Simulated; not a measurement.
One change: `C=CNCF` becomes `CNCF`.

PBE0-D4/def2-TZVP geometries, multiplicity 1. Each molecule was computed in one conformer, which needn't be the lowest.

```csv
property,`C=CNCF`
HOMO energy (ωB97M-V/def2-TZVPP) / eV,-8.61
HOMO energy (B3LYP/def2-TZVPP) / eV,-6.19
LUMO energy (ωB97M-V/def2-TZVPP) / eV,2.43
LUMO energy (PBE/def2-TZVPP) / eV,-0.39
size of the dipole moment (B3LYP/def2-TZVPP) / D,2.17
HOMO–LUMO gap (B3LYP/def2-TZVPP) / eV,6.55
```

Problem. What does the change do to each property? (An estimate is asked.)

Solution. The calculation gave: 
| property | `CNCF` | shift |
| --- | --- | --- |
| HOMO energy (ωB97M-V/def2-TZVPP) / eV | -9.63 | -1.02 |
| HOMO energy (B3LYP/def2-TZVPP) / eV | -7.03 | -0.84 |
| LUMO energy (ωB97M-V/def2-TZVPP) / eV | 2.68 | 0.25 |
| LUMO energy (PBE/def2-TZVPP) / eV | 0.44 | 0.83 |
| size of the dipole moment (B3LYP/def2-TZVPP) / D | 1.44 | -0.73 |
| HOMO–LUMO gap (B3LYP/def2-TZVPP) / eV | 7.93 | 1.38 |

With PBE0 the HOMO falls by 0.86 eV and the LUMO rises by 0.64 eV, so the gap widens by about 1.50 eV. PBE moves the HOMO by -0.53 eV and ωB97M-V by -1.02 eV. Dipoles are sizes alone; their direction can turn.

B3LYP here is the variant with VWN-RPA as its local correlation; programs differ in this.

Positive LUMOs are unbound, so they and the gaps depend on the basis.

Wall-clock times of runs on species here (10 to 11 atoms): PBE0-D4/def2-TZVPP single point (2 runs), 1.9 to 2.5 s each on 2 to 4 threads; B97M-V/def2-TZVPP single point, 6.5 s on 2 threads; PBE0-D4/def2-TZVP relaxation (2 runs), 18 to 19 s each on 2 to 4 threads; PBE0-D4/def2-TZVP vibrational analysis, 1.8 min on 2 threads. They ran on AMD EPYC 7B13 or Arm Neoverse V2. The hosts were shared, and the program was a development build.
